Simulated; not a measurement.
bcc Ta, treated with r²SCAN (plane waves, PAW).

Numerical settings: plane-wave cutoff 600 eV, 28×28×28 k mesh, Fermi–Dirac smearing of an automatically chosen width (0.06 eV), scalar-relativistic PAW data made under PBE.

Computed at the level's own relaxed cell.

Hill averages of the elastic tensor: K = 201.9 GPa, G = 64.7 GPa. Volume 18.048 Å³/atom, mean atomic mass 180.948 u.

Problem. Work out the density, the sound velocities of a polycrystal and the elastic Debye temperature, and Pugh's ratio at this level.

Solution. ρ = 1.66054 × 180.948/18.048 = 16.648 g/cm³. v_l = √[(K + 4G/3)/ρ] = 4.160 km/s and v_t = √(G/ρ) = 1.971 km/s. The mean follows from 3/v_m³ = 1/v_l³ + 2/v_t³: v_m = 2.218 km/s. Θ_D = (ħ/k_B) v_m (6π²/V)^(1/3) = 76.38 K Å s/km × 2.218 × 1.4860 Å⁻¹ = 252 K, counting all atoms of the cell. K/G = 3.12, to be set beside Pugh's rough bound of 1.75 between brittle and ductile metals.

Note: shear constants of such metals converge slowly with the k mesh.

The program is an electronic-structure code.
